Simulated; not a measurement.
Molecule: chlorosilyloxy(trimethyl)silane, C3H11ClOSi2, charge 0, multiplicity 1. SMILES: C[Si](C)(C)O[SiH2]Cl
Structure (B3LYP-D3(BJ)/def2-TZVP minimum search):
```xyz
18

C     -1.7285     0.1153     1.5329
Si    -1.3062    -0.0949    -0.2729
C     -2.5386    -1.1981    -1.1357
C     -1.1676     1.5636    -1.1224
O      0.1677    -0.8649    -0.3756
Si     1.7642    -0.6637    -0.2549
Cl     2.1991     0.8761     1.0665
H     -2.6979     0.6046     1.6551
H     -1.7743    -0.8509     2.0399
H     -0.9765     0.7250     2.0377
H     -2.2708    -1.3410    -2.1847
H     -3.5412    -0.7651    -1.1010
H     -2.5813    -2.1813    -0.6624
H     -2.1206     2.0976    -1.0971
H     -0.4202     2.1915    -0.6326
H     -0.8782     1.4481    -2.1694
H      2.3819    -1.8879     0.2817
H      2.3500    -0.2788    -1.5522
```

Wanted: enthalpy of formation at 298 K, in kcal/mol. Conventions: spin-orbit terms left out; open shells spin-unrestricted; no dispersion term unless named; non-relativistic; six Cartesian d functions in 6-31G* and its kin unless marked 5d; frozen cores in correlated levels. CBS(X,Y): correlation extrapolated as X^-3; Hartree-Fock from the larger set. The bracket is a focal-point correction in the basis named. First-principles rows: single points at B3LYP-D3(BJ) geometries, with unscaled harmonic terms from B3LYP/6-31G* at its own minima, enthalpies of formation by atomisation with measured atoms.

```
species               coefficient  E at MP2/6-31G*, Eh  E at PBE/def2-TZVPD, Eh  H(298 K) - E, kcal/mol
--------------------  -----------  ----------------------------  --------------------------------  ----------------------
C[Si](C)(C)O[SiH2]Cl           +1                   -1233.23022                       -1234.89910                   93.63
C atom                         -3                     -37.73297                         -37.79605                       -
Cl atom                        -1                    -459.55243                        -459.95933                       -
H atom                        -11                      -0.49823                          -0.49962                       -
O atom                         -1                     -74.88004                         -75.01069                       -
Si atom                        -2                    -288.87203                        -289.22297                       -
```

The atoms take no thermal term, since their enthalpies of formation at 0 K are used: the result is the sum of coefficient times E, plus the molecule's thermal term, plus number times (enthalpy of formation minus H(298) - H(0)) over the atoms. Measured values of the atoms (G2/97 table in ASE), kcal/mol:

| atom | number | enthalpy of formation of the gas at 0 K | H(298) - H(0) of the element's standard state |
|---|---|---|---|
| C | 3 | 169.98 | 0.25 |
| Cl | 1 | 28.59 | 1.10 |
| H | 11 | 51.63 | 1.01 |
| O | 1 | 58.99 | 1.04 |
| Si | 2 | 106.60 | 0.76 |

Coupled cluster is a level with limits of its own, used here on species with T1 under 0.025 (0.045 for open shells) and stable references: RI-MP2/CBS(aug-cc-pV(T+d)Z,aug-cc-pV(Q+d)Z)+[CCSD(T)-MP2]/aug-cc-pV(T+d)Z. Value to compare with, RI-MP2/CBS(aug-cc-pV(T+d)Z,aug-cc-pV(Q+d)Z)+[CCSD(T)-MP2]/aug-cc-pV(T+d)Z: -183.2 kcal/mol. 1 Eh = 627.5095 kcal/mol.

**Question.** Work the quantity out at each level, and compare with RI-MP2/CBS(aug-cc-pV(T+d)Z,aug-cc-pV(Q+d)Z)+[CCSD(T)-MP2]/aug-cc-pV(T+d)Z.

**Answer.** 
- MP2/6-31G*: the sum of coefficient times E is -2.37425 Eh, or -1489.86 kcal/mol; the thermal terms add 93.63; the atoms' measured terms add 1363.13. Result: -33.1 kcal/mol. Its difference against RI-MP2/CBS(aug-cc-pV(T+d)Z,aug-cc-pV(Q+d)Z)+[CCSD(T)-MP2]/aug-cc-pV(T+d)Z is 150.1 kcal/mol.
- PBE/def2-TZVPD: the sum of coefficient times E is -2.59917 Eh, or -1631.00 kcal/mol; the thermal terms add 93.63; the atoms' measured terms add 1363.13. Result: -174.2 kcal/mol. Its difference against RI-MP2/CBS(aug-cc-pV(T+d)Z,aug-cc-pV(Q+d)Z)+[CCSD(T)-MP2]/aug-cc-pV(T+d)Z is 9.0 kcal/mol.
